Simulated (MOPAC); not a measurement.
# MgCl (SMILES [Mg][Cl]): PM6-D3H4X

We compute a geometry optimisation of MgCl. 

The calculation is run with MOPAC 23.2.5.

10 further runs of the same task are left out: 2 that didn't finish, 8 set aside as unsound or not needed.

## Step 1: The molecule

MgCl has 2 atoms, charge 0, and is taken as a doublet. SMILES: `[Mg][Cl]`. All atoms were displaced at random from a relaxed shape. The run starts from this shape.

Bond lengths: Mg1–Cl2 2.224 Å.

## Step 2: A geometry optimisation at PM6-D3H4X

run.mop reads:

```
GNORM=0.01 DOUBLET CHARGE=0 PRECISE CYCLES=300 DISP BONDS PM6-D3H4X AUX(PRECISION=6) THREADS=1
ClMg

Mg     0.954564 1    -0.384095 1     0.488102 1
Cl    -0.931129 1     0.313657 1    -0.463130 1
```

On the command line:

```
$ mopac run.mop
```

run.out:

```text
MOPAC v23.2.5
PM6-D3H4X CALCULATION RESULTS

 *  PM6-D3H4   - CORRECT DISPERSION AND HYDROGEN BOND TERMS USING THE D3H4 METHOD
 *  DOUBLET    - SPIN STATE DEFINED AS A DOUBLET
 *
 *
 *
 *                 CHARGE ON SYSTEM = 0
 *
 *
 *
 *  PRECISE    - TIGHTER CRITERIA TO BE USED
 *  THREADS=1  - MULTI-THREADING NOT USED
 *  CYCLES=    - DO A MAXIMUM OF 300 STEPS
 *  GNORM      - EXIT WHEN GRADIENT NORM DROPS BELOW 0.010
 *  AUX        - OUTPUT AUXILIARY INFORMATION
 *  DISP       - PRINT DISPERSION AND HYDROGEN BOND ENERGIES
 *  BONDS      - FINAL BOND-ORDER MATRIX TO BE PRINTED
GNORM=0.01 DOUBLET CHARGE=0 PRECISE CYCLES=300 DISP BONDS PM6-D3H4X AUX(PRECISION=6) THREADS=1
 ClMg

   ATOM   CHEMICAL          X               Y               Z
  NUMBER   SYMBOL      (ANGSTROMS)     (ANGSTROMS)     (ANGSTROMS)

     1      Mg          0.95456400  *  -0.38409500  *   0.48810200  *
     2      Cl         -0.93112900  *   0.31365700  *  -0.46313000  *

          CARTESIAN COORDINATES

    NO.       ATOM           X           Y           Z

     1        Mg          0.9546     -0.3841      0.4881
     2        Cl         -0.9311      0.3137     -0.4631

           Empirical Formula: Mg Cl  =     2 atoms

      MOLECULAR POINT GROUP   :   C*v

 DOUBLET STATE CALCULATION

          UHF CALCULATION, NO. OF ALPHA ELECTRONS =    5
                           NO. OF BETA  ELECTRONS =    4

          Geometry optimization using EF

          DIAGONAL MATRIX USED AS START HESSIAN

 CYCLE:     1 TIME:   0.008 TIME LEFT:  2.00D  GRAD.:     0.280 HEAT: -14.29433
 CYCLE:     2 TIME:   0.000 TIME LEFT:  2.00D  GRAD.:     0.024 HEAT: -14.29440
 CYCLE:     3 TIME:   0.008 TIME LEFT:  2.00D  GRAD.:     0.009 HEAT: -14.29440

     GRADIENT =  0.00930 IS LESS THAN CUTOFF =  0.01000

 -------------------------------------------------------------------------------
 GNORM=0.01 DOUBLET CHARGE=0 PRECISE CYCLES=300 DISP BONDS PM6-D3H4X AUX(PRECISION=6) THREADS=1
 ClMg

     GEOMETRY OPTIMISED USING EIGENVECTOR FOLLOWING (EF).
     SCF FIELD WAS ACHIEVED

                              PM6-D3H4X CALCULATION

          FINAL HEAT OF FORMATION =        -14.29440 KCAL/MOL =     -59.80778 KJ/MOL

          TOTAL ENERGY            =      -6418.60906 KCAL/MOL = ELECTRONIC ENERGY + CORE-CORE REPULSION
          ENERGY OF ATOMS         =       6404.31467 KCAL/MOL
                              SUM =        -14.29439 KCAL/MOL
          DISPERSION ENERGY       =         -0.00001 KCAL/MOL
                              SUM =        -14.29440 KCAL/MOL = FINAL HEAT OF FORMATION

          TOTAL ENERGY            =       -278.33723 EV
          ELECTRONIC ENERGY       =       -352.54767 EV
          CORE-CORE REPULSION     =         74.21044 EV
          COSMO AREA              =         79.76 SQUARE ANGSTROMS
          COSMO VOLUME            =         62.07 CUBIC ANGSTROMS

          GRADIENT NORM           =          0.00930          =       0.00658 PER ATOM
          IONIZATION POTENTIAL    =          7.770127 EV
          ALPHA SOMO LUMO (EV)    =         -7.770 -0.100
          BETA  SOMO LUMO (EV)    =        -10.514 -1.983
          NO. OF ALPHA ELECTRONS  =          5
          NO. OF BETA  ELECTRONS  =          4
          MOLECULAR WEIGHT        =         59.7580         POINT GROUP:  C*v

          MOLECULAR DIMENSIONS (Angstroms)

            Atom       Atom       Distance
           Cl     2   Mg     1     2.22365
           Cl     2   Mg     1     0.00000
           Cl     2   Mg     1     0.00000

          SCF CALCULATIONS        =          4

          WALL-CLOCK TIME         =      0.016 SECONDS
          COMPUTATION TIME        =      0.012 SECONDS

   ATOM   CHEMICAL          X               Y               Z
  NUMBER   SYMBOL      (ANGSTROMS)     (ANGSTROMS)     (ANGSTROMS)

     1      Mg          0.95440438  *  -0.38398012  *   0.48773584  *
     2      Cl         -0.93096938  *   0.31354212  *  -0.46276384  *

                             CARTESIAN COORDINATES

   1   Mg        0.954404378    -0.383980119     0.487735839
   2   Cl       -0.930969378     0.313542119    -0.462763839

           Empirical Formula: Mg Cl  =     2 atoms

      MOLECULAR POINT GROUP   :   C*v

          ALPHA EIGENVALUES
 -26.22962 -13.60624 -10.66219 -10.66219  -7.77013  -0.10011   0.58590   0.58590
  93.09395  93.27183  93.27183  93.88139  93.88139

           BETA EIGENVALUES
 -25.27098 -12.54251 -10.51403 -10.51403  -1.98271   0.88020   0.88020   0.98233
  93.40336  93.50199  93.50199  93.91535  93.91535

              NET ATOMIC CHARGES AND DIPOLE CONTRIBUTIONS

  ATOM NO.   TYPE          CHARGE      No. of ELECS.   s-Pop       p-Pop       d-Pop
    1         Mg           0.450955        1.5490     1.24582     0.30322
    2         Cl          -0.450955        7.4510     1.99672     5.45354     0.00069
 DIPOLE           X         Y         Z       TOTAL
 POINT-CHG.     4.084    -1.511     2.059     4.816
 HYBRID        -0.470     0.174    -0.237     0.554
 SUM            3.614    -1.337     1.822     4.262

          ATOMIC ORBITAL ELECTRON POPULATIONS

     Atom    s        px        py        pz      x^2-y^2     xz        z^2       yz        xy
    1 Mg   1.24582   0.19456   0.04411   0.06455
    2 Cl   1.99672   1.63062   1.93194   1.89098   0.00020   0.00026   0.00004   0.00004   0.00015

                    (SZ)    =    0.500000
                    (S**2)  =    0.750113

          ATOMIC ORBITAL SPIN POPULATIONS

    Atom   Total    s     px     py     pz   x^2-y^2  xz     z^2    yz     xy
         Atomic
    1 Mg  0.8062  0.653  0.111  0.015  0.028
    2 Cl  0.1938  0.003  0.136  0.019  0.035  0.000  0.000  0.000  0.000  0.000

          BONDING CONTRIBUTION OF EACH ALPHA M.O.

  0.0057  0.3707  0.0390  0.0390  0.1577 -0.5327 -0.0390 -0.0390 -0.0013 -0.0000
 -0.0000 -0.0000 -0.0000

          BONDING CONTRIBUTION OF EACH BETA  M.O.

  0.0303  0.8821  0.0412  0.0412 -0.3387 -0.0412 -0.0412 -0.5731 -0.0007 -0.0000
 -0.0000 -0.0000 -0.0000

            (VALENCIES)   BOND ORDERS

     1 Mg     (1.465)     2 Cl 0.653

     2 Cl     (0.841)     1 Mg 0.653

 *                    *
 * JOB ENDED NORMALLY *
 *                    *

 TOTAL JOB TIME:             0.02 SECONDS

 == MOPAC DONE ==
```

Run time: 0.04 s. Hardware: 1 thread of AMD EPYC 9R45 (Zen 5), shared host.

Step by step:

| step | energy from the first frame kept (eV) | largest force (eV/Å) |
| --- | --- | --- |
| 0 | 0.0000 | 0.0086 |
| 1 | 0.0000 | 0.0007 |
| 2 | 0.0000 | 0.0003 |

## Step 3: Results

Level: PM6-D3H4X.

| quantity | value |
| --- | --- |
| total energy at the end | -10.22870 Eh |
| dipole moment | 4.26 D |
| HOMO energy (over α and β) | -7.77 eV |
| LUMO energy (over α and β) | -1.98 eV |
| bond length | 2.224 Å |
| dispersion energy | 0.00 kJ/mol |
| heat of formation | -14.3 kcal/mol |
| ⟨S²⟩ | 0.750 |

**Reading.** At the final geometry: Bond lengths: Mg1–Cl2 2.224 Å. The optimisation took 2 steps and changed the energy by -0.000 eV.
